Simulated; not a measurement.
**BClH4N with multiplicity 2: a relaxation**

Wanted: the relaxed geometry, from a rough start. Meant to form: Cl2–N5; to break: B1–Cl2. The start is a guess near the saddle point, from which both ends are pulled out.

All numbers below are computed with an electronic-structure code (UKS PBE/def2-SVP).

### 1 Starting point

Bond lengths: B1–Cl2 2.110 Å, B1–H3 1.190 Å, B1–H4 1.190 Å, Cl2–N5 2.030 Å, N5–H6 1.060 Å, N5–H7 1.060 Å. Angles: B1–Cl2–N5 180.0°, Cl2–B1–H3 120.0°, Cl2–B1–H4 120.0°, H3–B1–H4 120.0°, Cl2–N5–H6 120.0°, Cl2–N5–H7 120.0°, H6–N5–H7 120.0°.

Coordinates:

```xyz
7

B     0.0000    0.0000    0.0000
Cl    0.0000    0.0000    2.1100
H     1.0305    0.0000   -0.5950
H    -1.0305    0.0000   -0.5950
N     0.0000    0.0000    4.1400
H    -0.4960   -0.7725    4.6700
H     0.4960    0.7725    4.6700
```

### 2 A restrained relaxation towards end A

Springs on the bonds that form and break draw the guess towards this end; the thresholds are loose.

Input file input.yaml:

```yaml
crystal:
  periodic: [false, false, false]
  atoms:
    - { symbol: B, position_ang: [0.0, 0.0, 0.0] }
    - { symbol: Cl, position_ang: [0.0, 0.0, 2.11] }
    - { symbol: H, position_ang: [1.0305, 0.0, -0.595] }
    - { symbol: H, position_ang: [-1.0305, 0.0, -0.595] }
    - { symbol: "N", position_ang: [0.0, 0.0, 4.14] }
    - { symbol: H, position_ang: [-0.496, -0.7725, 4.67] }
    - { symbol: H, position_ang: [0.496, 0.7725, 4.67] }
magnetization:
  spin_polarized: true
  initial_magnetization: 1
basis:
  gaussian: { orbitals: def2-SVP }
hamiltonian:
  xc: pbe
relax:
  f_tol: 0.15
  max_steps: 25
  restrain:
    - { distance: [1, 4], at: 2.93, k: 30.0 }
    - { distance: [0, 1], at: 1.86, k: 30.0 }
```

Command:

```sh
$ dft run input.yaml --threads 2 --pin off --max-ram 3072MiB --backend cpu --events-out ev --progress --plain --runs-dir out
```

What it wrote, cut to the lines that bear on the results:

```text
Warning: RAYON_NUM_THREADS=2 ignored (pool sized by the plan → 2); use --threads N
[...]
Functional definition: PBE
[...]
753 factors; their error is unknown
[...]
mean field -14735.80367497 eV, -541.5307967688 hartree, gradient 6.9e-7 eV, S^2 0.753560; 4 other end points of the search recorded, 0 dependent functions left out
[...]
reference -14735.80370963 eV, -541.5307980423 hartree; 17, 16 occupied and 49, 50 virtual orbitals, 753 factors
relax step   1: F+E_penalty+E_count = -14735.80367497 eV  Δ(F+E_penalty+E_count) = +0.000e0 eV  max|allowed force component| = 6.153e0 eV/Å  E_restraint = 13.08750000 eV  max|allowed force component, restraints' pulls added| = 4.065e1 eV/Å  Δτ_max = 0.0000 Å  (172 SCF iters, accepted)
[...]
relax step   3: F+E_penalty+E_count = -14737.34822113 eV  Δ(F+E_penalty+E_count) = -3.409e-1 eV  max|allowed force component| = 3.066e0 eV/Å  E_restraint = 1.17435316 eV  max|allowed force component, restraints' pulls added| = 4.833e0 eV/Å  Δτ_max = 0.1948 Å  (36 SCF iters, accepted)
[...]
relax step   5: F+E_penalty+E_count = -14737.99368050 eV  Δ(F+E_penalty+E_count) = -3.676e-1 eV  max|allowed force component| = 1.677e0 eV/Å  E_restraint = 0.02317369 eV  max|allowed force component, restraints' pulls added| = 9.995e-1 eV/Å  Δτ_max = 0.1524 Å  (34 SCF iters, accepted)
[...]
relax step   7: F+E_penalty+E_count = -14738.09082963 eV  Δ(F+E_penalty+E_count) = -6.033e-2 eV  max|allowed force component| = 1.412e0 eV/Å  E_restraint = 0.03695766 eV  max|allowed force component, restraints' pulls added| = 2.950e-1 eV/Å  Δτ_max = 0.1641 Å  (35 SCF iters, accepted)
[...]
relax step   9: F+E_penalty+E_count = -14738.10606218 eV  Δ(F+E_penalty+E_count) = -1.550e-3 eV  max|allowed force component| = 1.366e0 eV/Å  E_restraint = 0.03415080 eV  max|allowed force component, restraints' pulls added| = 3.170e-1 eV/Å  Δτ_max = 0.0347 Å  (31 SCF iters, accepted)
[...]
relax step  10: F+E_penalty+E_count = -14738.10768073 eV  Δ(F+E_penalty+E_count) = -1.619e-3 eV  max|allowed force component| = 1.350e0 eV/Å  E_restraint = 0.03420697 eV  max|allowed force component, restraints' pulls added| = 3.664e-1 eV/Å  Δτ_max = 0.0317 Å  (30 SCF iters, accepted)
  distance Cl 1 - N 4 = 2.9316 Å
  distance B 0 - Cl 1 = 1.8123 Å
[...]
753 factors; their error is unknown
mean field -14738.10813110 eV, -541.6154839695 hartree, gradient 2.0e-5 eV, S^2 0.752445; 0 other end points of the search recorded, 0 dependent functions left out
[...]
reference -14738.10816670 eV, -541.6154852777 hartree; 17, 16 occupied and 49, 50 virtual orbitals, 753 factors
```

### 3 More of the same log: pulled along the bonds that form and break, towards end A

The log, continued:

```text
relax step  11: F+E_penalty+E_count = -14738.10813110 eV  Δ(F+E_penalty+E_count) = -4.504e-4 eV  max|allowed force component| = 1.341e0 eV/Å  E_restraint = 0.03452656 eV  max|allowed force component, restraints' pulls added| = 4.019e-1 eV/Å  Δτ_max = 0.0116 Å  (31 SCF iters, accepted)
  distance Cl 1 - N 4 = 2.9314 Å
  distance B 0 - Cl 1 = 1.8120 Å
these checks for a lower state are left out or cut short: starts, cluster_reference, orbital_swaps, neighbouring_geometries, increment
753 factors; their error is unknown
mean field -14738.10900148 eV, -541.6155159551 hartree, gradient 2.7e-5 eV, S^2 0.752438; 0 other end points of the search recorded, 0 dependent functions left out
the calculation of the forces begins
reference -14738.10903697 eV, -541.6155172597 hartree; 17, 16 occupied and 49, 50 virtual orbitals, 753 factors
relax step  12: F+E_penalty+E_count = -14738.10900148 eV  Δ(F+E_penalty+E_count) = -8.704e-4 eV  max|allowed force component| = 1.329e0 eV/Å  E_restraint = 0.03485079 eV  max|allowed force component, restraints' pulls added| = 4.398e-1 eV/Å  Δτ_max = 0.0199 Å  (29 SCF iters, accepted)
  distance Cl 1 - N 4 = 2.9309 Å
  distance B 0 - Cl 1 = 1.8118 Å
these checks for a lower state are left out or cut short: starts, cluster_reference, orbital_swaps, neighbouring_geometries, increment
753 factors; their error is unknown
mean field evaluation 160: about -14738.1093 eV, gradient 2.4e-5 eV
mean field -14738.10926075 eV, -541.6155254834 hartree, gradient 2.4e-5 eV, S^2 0.752435; 0 other end points of the search recorded, 0 dependent functions left out
the calculation of the forces begins
reference -14738.10929622 eV, -541.6155267868 hartree; 17, 16 occupied and 49, 50 virtual orbitals, 753 factors
relax step  13: F+E_penalty+E_count = -14738.10926075 eV  Δ(F+E_penalty+E_count) = -2.593e-4 eV  max|allowed force component| = 1.324e0 eV/Å  E_restraint = 0.03505748 eV  max|allowed force component, restraints' pulls added| = 4.568e-1 eV/Å  Δτ_max = 0.0068 Å  (26 SCF iters, accepted)
  distance Cl 1 - N 4 = 2.9308 Å
  distance B 0 - Cl 1 = 1.8117 Å
these checks for a lower state are left out or cut short: starts, cluster_reference, orbital_swaps, neighbouring_geometries, increment
753 factors; their error is unknown
mean field -14737.88560569 eV, -541.6073063115 hartree, gradient 1.7e-5 eV, S^2 0.753021; 0 other end points of the search recorded, 0 dependent functions left out
the calculation of the forces begins
reference -14737.88563854 eV, -541.6073075187 hartree; 17, 16 occupied and 49, 50 virtual orbitals, 753 factors
relax step  14: F+E_penalty+E_count = -14737.88560569 eV  Δ(F+E_penalty+E_count) = +2.237e-1 eV  max|allowed force component| = 2.863e0 eV/Å  E_restraint = 0.03616110 eV  max|allowed force component, restraints' pulls added| = 2.875e0 eV/Å  Δτ_max = 0.1942 Å  (35 SCF iters, rejected (line search))
  distance Cl 1 - N 4 = 2.9178 Å
  distance B 0 - Cl 1 = 1.8124 Å
these checks for a lower state are left out or cut short: starts, cluster_reference, orbital_swaps, neighbouring_geometries, increment
753 factors; their error is unknown
mean field -14738.11370159 eV, -541.6156886812 hartree, gradient 1.4e-5 eV, S^2 0.752477; 0 other end points of the search recorded, 0 dependent functions left out
the calculation of the forces begins
reference -14738.11373630 eV, -541.6156899566 hartree; 17, 16 occupied and 49, 50 virtual orbitals, 753 factors
relax step  15: F+E_penalty+E_count = -14738.11370159 eV  Δ(F+E_penalty+E_count) = -4.441e-3 eV  max|allowed force component| = 1.357e0 eV/Å  E_restraint = 0.02854905 eV  max|allowed force component, restraints' pulls added| = 7.249e-2 eV/Å  Δτ_max = 0.0971 Å  (30 SCF iters, accepted)
  distance Cl 1 - N 4 = 2.9313 Å
  distance B 0 - Cl 1 = 1.8164 Å
these checks for a lower state are left out or cut short: starts, cluster_reference, orbital_swaps, neighbouring_geometries, increment
753 factors; their error is unknown
mean field -14738.10674770 eV, -541.6154331305 hartree, gradient 1.3e-5 eV, S^2 0.752527; 0 other end points of the search recorded, 0 dependent functions left out
the calculation of the forces begins
reference -14738.10678179 eV, -541.6154343833 hartree; 17, 16 occupied and 49, 50 virtual orbitals, 753 factors
relax step  16: F+E_penalty+E_count = -14738.10674770 eV  Δ(F+E_penalty+E_count) = +6.954e-3 eV  max|allowed force component| = 1.383e0 eV/Å  E_restraint = 0.02385262 eV  max|allowed force component, restraints' pulls added| = 5.536e-1 eV/Å  Δτ_max = 0.0986 Å  (30 SCF iters, rejected (line search))
  distance Cl 1 - N 4 = 2.9335 Å
  distance B 0 - Cl 1 = 1.8203 Å
these checks for a lower state are left out or cut short: starts, cluster_reference, orbital_swaps, neighbouring_geometries, increment
753 factors; their error is unknown
mean field -14738.11280590 eV, -541.6156557651 hartree, gradient 1.5e-5 eV, S^2 0.752482; 0 other end points of the search recorded, 0 dependent functions left out
the calculation of the forces begins
reference -14738.11284036 eV, -541.6156570317 hartree; 17, 16 occupied and 49, 50 virtual orbitals, 753 factors
relax step  17: F+E_penalty+E_count = -14738.11280590 eV  Δ(F+E_penalty+E_count) = +8.957e-4 eV  max|allowed force component| = 1.365e0 eV/Å  E_restraint = 0.02736396 eV  max|allowed force component, restraints' pulls added| = 1.607e-1 eV/Å  Δτ_max = 0.0481 Å  (31 SCF iters, accepted)
  distance Cl 1 - N 4 = 2.9328 Å
  distance B 0 - Cl 1 = 1.8174 Å
these checks for a lower state are left out or cut short: starts, cluster_reference, orbital_swaps, neighbouring_geometries, increment
753 factors; their error is unknown
mean field evaluation 192: about -14738.1174 eV, gradient 1.1e-1 eV
mean field -14738.11743519 eV, -541.6158258883 hartree, gradient 1.2e-5 eV, S^2 0.752477; 0 other end points of the search recorded, 0 dependent functions left out
the calculation of the forces begins
reference -14738.11746953 eV, -541.6158271506 hartree; 17, 16 occupied and 49, 50 virtual orbitals, 753 factors
relax step  18: F+E_penalty+E_count = -14738.11743519 eV  Δ(F+E_penalty+E_count) = -4.629e-3 eV  max|allowed force component| = 1.333e0 eV/Å  E_restraint = 0.02823439 eV  max|allowed force component, restraints' pulls added| = 8.483e-2 eV/Å  Δτ_max = 0.0499 Å  (30 SCF iters, accepted)
  distance Cl 1 - N 4 = 2.9323 Å
  distance B 0 - Cl 1 = 1.8167 Å
753 factors; their error is unknown
mean field -14738.11743519 eV, -541.6158258883 hartree, gradient 1.3e-5 eV, S^2 0.752477; 1 other end points of the search recorded, 0 dependent functions left out
the calculation of the forces begins
reference -14738.11746953 eV, -541.6158271506 hartree; 17, 16 occupied and 49, 50 virtual orbitals, 753 factors
Total energy: -14738.11746953 eV, -541.6158271506 hartree
Atom 0 at    -0.020943    -0.002501    -0.033615 Å, force    -0.383693     0.189195     1.268047 eV/Å
Atom 1 at    -0.538057     0.335621     1.674772 Å, force     0.372642    -0.233951    -1.333136 eV/Å
Atom 2 at     1.163892    -0.139031    -0.245858 Å, force    -0.020269     0.022118     0.012908 eV/Å
Atom 3 at    -0.898024    -0.090416    -0.864213 Å, force     0.020707     0.025965     0.008463 eV/Å
Atom 4 at    -0.288179     0.194235     4.593033 Å, force     0.090839    -0.033859     0.068399 eV/Å
Atom 5 at    -0.118200    -0.838979     4.629512 Å, force    -0.019719     0.033062    -0.009392 eV/Å
Atom 6 at     0.699511     0.541072     4.646369 Å, force    -0.060507    -0.002532    -0.015288 eV/Å
Dipole moment:     0.341404    -0.201803    -0.083202 e Å
```

It took 13 s on 2 threads of Intel Xeon 6975P-C (Granite Rapids), shared host; peak memory 0.17 GiB.

The steps of the relaxation:

| step | energy from step 1 (eV) | largest force component (eV/Å) |
| --- | --- | --- |
| 1 | 0.0000 | 6.1527 |
| 2 | -1.2036 | 4.0463 |
| 3 | -1.5445 | 3.0665 |
| 4 | -1.8224 | 2.5882 |
| 5 | -2.1900 | 1.6773 |
| 6 | -2.2268 | 1.5123 |
| 7 | -2.2872 | 1.4119 |
| 8 | -2.3008 | 1.3851 |
| 9 | -2.3024 | 1.3657 |
| 10 | -2.3040 | 1.3505 |
| 11 | -2.3045 | 1.3415 |
| 12 | -2.3053 | 1.3287 |
| 13 | -2.3056 | 1.3236 |
| 14x | -2.0819 | 2.8628 |
| 15 | -2.3100 | 1.3571 |
| 16x | -2.3031 | 1.3829 |
| 17 | -2.3091 | 1.3651 |
| 18 | -2.3138 | 1.3331 |

Step 1 is the start. 2 steps were tried and not accepted (14, 16; marked x where the table lists them). Energies and forces in the table leave out the springs, which the log lists apart; the run stops on the force with the springs' pull added.

After: Bond lengths: B1–Cl2 1.817 Å, B1–H3 1.211 Å, B1–H4 1.211 Å, N5–H6 1.048 Å, N5–H7 1.048 Å. Angles: Cl2–B1–H3 117.7°, Cl2–B1–H4 116.9°, H3–B1–H4 125.4°, H6–N5–H7 99.9°.

Pairs that crossed the distance rule for bonds on the way: moved apart Cl2–N5.

### 4 Relaxing end A

It starts where the restrained run ended.

Input file input.yaml:

```yaml
crystal:
  periodic: [false, false, false]
  atoms:
    - { symbol: B, position_ang: [-0.020943, -0.002501, -0.033615] }
    - { symbol: Cl, position_ang: [-0.538057, 0.335621, 1.674772] }
    - { symbol: H, position_ang: [1.163892, -0.139031, -0.245858] }
    - { symbol: H, position_ang: [-0.898024, -0.090416, -0.864213] }
    - { symbol: "N", position_ang: [-0.288179, 0.194235, 4.593033] }
    - { symbol: H, position_ang: [-0.1182, -0.838979, 4.629512] }
    - { symbol: H, position_ang: [0.699511, 0.541072, 4.646369] }
magnetization:
  spin_polarized: true
  initial_magnetization: 1
basis:
  gaussian: { orbitals: def2-SVP }
hamiltonian:
  xc: pbe
relax:
  f_tol: 0.03
  max_steps: 50
```

Command:

```sh
$ dft run input.yaml --threads 2 --pin off --max-ram 3072MiB --backend cpu --events-out ev --progress --plain --runs-dir out
```

What it wrote, cut to the lines that bear on the results:

```text
Warning: RAYON_NUM_THREADS=2 ignored (pool sized by the plan → 2); use --threads N
[...]
[... 1 set-up line as earlier in the session ...]
[...]
753 factors; their error is unknown
[...]
mean field -14738.11742796 eV, -541.6158256229 hartree, gradient 3.3e-5 eV, S^2 0.752477; 0 other end points of the search recorded, 0 dependent functions left out
[...]
reference -14738.11746178 eV, -541.6158268656 hartree; 17, 16 occupied and 49, 50 virtual orbitals, 753 factors
relax step   1: F+E_penalty+E_count = -14738.11742796 eV  Δ(F+E_penalty+E_count) = +0.000e0 eV  max|allowed force component| = 1.333e0 eV/Å  Δτ_max = 0.0000 Å  (31 SCF iters, accepted)
[...]
relax step   5: F+E_penalty+E_count = -14738.17100534 eV  Δ(F+E_penalty+E_count) = -2.984e-3 eV  max|allowed force component| = 1.393e-1 eV/Å  Δτ_max = 0.0599 Å  (31 SCF iters, accepted)
[...]
mean field -14738.18237360 eV, -541.6182123311 hartree, gradient 9.4e-6 eV, S^2 0.752465; 1 other end points of the search recorded, 0 dependent functions left out
[...]
reference -14738.18240721 eV, -541.6182135663 hartree; 17, 16 occupied and 49, 50 virtual orbitals, 753 factors
Total energy: -14738.18240721 eV, -541.6182135663 hartree
Atom 0 at    -0.062901    -0.008282     0.123440 Å, force    -0.007171     0.002740     0.013580 eV/Å
Atom 1 at    -0.919975     0.351124     1.602193 Å, force     0.004120    -0.002650    -0.011241 eV/Å
Atom 2 at     1.108560    -0.309686     0.197580 Å, force     0.000348    -0.002019     0.002743 eV/Å
Atom 3 at    -0.676752     0.058460    -0.918839 Å, force     0.000741     0.001690    -0.001520 eV/Å
Atom 4 at    -0.207323     0.140689     4.603156 Å, force     0.000742    -0.001252    -0.002807 eV/Å
Atom 5 at     0.066437    -0.853513     4.424707 Å, force     0.001344    -0.000234    -0.000499 eV/Å
Atom 6 at     0.691952     0.621210     4.367764 Å, force    -0.000124     0.001726    -0.000256 eV/Å
Dipole moment:     0.330905    -0.145930    -0.200097 e Å
```

Wall time 11 s (2 threads of Intel Xeon 6975P-C (Granite Rapids), shared host); peak memory 0.17 GiB.

Step by step:

| step | energy from step 1 (eV) | largest force component (eV/Å) |
| --- | --- | --- |
| 1 | 0.0000 | 1.3333 |
| 2 | -0.0192 | 0.9189 |
| 3 | -0.0246 | 0.7623 |
| 4 | -0.0506 | 0.1114 |
| 5 | -0.0536 | 0.1393 |
| 6 | -0.0547 | 0.2001 |
| 7 | -0.0560 | 0.0985 |
| 8 | -0.0579 | 0.0130 |
| 9x | -0.0558 | 0.4086 |
| 10 | -0.0597 | 0.0982 |
| 11x | -0.0533 | 0.4090 |
| 12 | -0.0611 | 0.0296 |
| 13 | -0.0621 | 0.0167 |
| 14 | -0.0632 | 0.0331 |
| 15 | -0.0639 | 0.1204 |
| 16 | -0.0645 | 0.0767 |
| 17 | -0.0649 | 0.0136 |

Step 1 is the start. 2 steps were tried and not accepted (9, 11; marked x where the table lists them).

After: Bond lengths: B1–Cl2 1.747 Å, B1–H3 1.212 Å, B1–H4 1.211 Å, N5–H6 1.047 Å, N5–H7 1.046 Å. Angles: Cl2–B1–H3 118.3°, Cl2–B1–H4 117.9°, H3–B1–H4 123.8°, H6–N5–H7 100.0°.

### 5 Results

```
quantity                     value
   end A  14 moves, 0.065 eV lower
```

What this shows: The relaxation gains 0.06 eV in 14 moves, with H3 moving most (0.48 Å); the start's largest force component was 1.3 eV/Å.
